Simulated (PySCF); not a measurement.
**Identify the compound**

The spectra below were simulated for a compound C5H7N.

$^{1}$H NMR (600 MHz, computed): δ 6.84 (m, 2H), 6.41 (m, 2H), 3.51 (s, 3H).

$^{13}$C{$^{1}$H} NMR (computed): δ 131.4 (CH, 2C), 116.6 (CH, 2C), 35.0 (CH3).

- structure optimised with PBE0-D3(BJ)/def2-SVP
- J: B3LYP/pcJ-1 (spin–dipole term only in couplings to heteroatoms)
- σ from GIAO-HF/pcSseg-2
- program: PySCF 2.14.0 with density-fitted response routines
- in vacuum, a single conformation, no relativistic terms, fast rotation and ring inversion assumed for equivalent nuclei

References, each an isolated molecule treated in the same way: $^{1}$H (σ = 31.68 ppm) and $^{13}$C (σ = 191.47 ppm) vs TMS.

Task: Propose a structure and justify it.

Result: 
- The formula gives 3 degrees of unsaturation (1 ring in the answer).
- 3 carbon signals for 5 carbons: some carbons are equivalent by symmetry or fast rotation.
- Carbon types of the structure: 4 × CH, 1 × CH3, which accounts for all hydrogens.
- δC 131.4: aromatic CH next to a ring nitrogen.
- δC 116.6: aromatic CH.
- δC 35.0: methyl carbon bonded to N; pulled downfield by the heteroatom.
- δH 6.84: hydrogen on an aromatic CH next to a ring nitrogen; it sits in the deshielding region of the aromatic ring current.
- δH 6.41: hydrogen on an aromatic CH; aromatic region.
- δH 3.51: hydrogen on a methyl carbon bonded to N; its carbon carries N, hence the downfield position.

Structure: N-Methylpyrrole (Cn1cccc1).

The data come from this structure; uniqueness wasn't tested.

Splittings below 1 Hz are ignored in the labels, and close J values are merged. Couplings among chemically equivalent protons are left out too, so labels in AA′BB′ or AA′XX′ sets are apparent multiplicities. Unscaled 3J(H,H) at this level run about 10 % above measured values. Shifts are as computed, not scaled to solution data. Of 1211 compounds with measured shifts, 218 miss one by over three times the rms of a fit or turn the order of signals round; such compounds aren't used in these exercises.

Wall time of the runs with 13 atoms in the input: HF/pcSseg-2 NMR shielding, 32 s; B3LYP/pcJ-1 indirect spin-spin coupling, 39 s. They ran on one thread (processor not recorded). The times give a sense of scale, and aren't a controlled comparison.
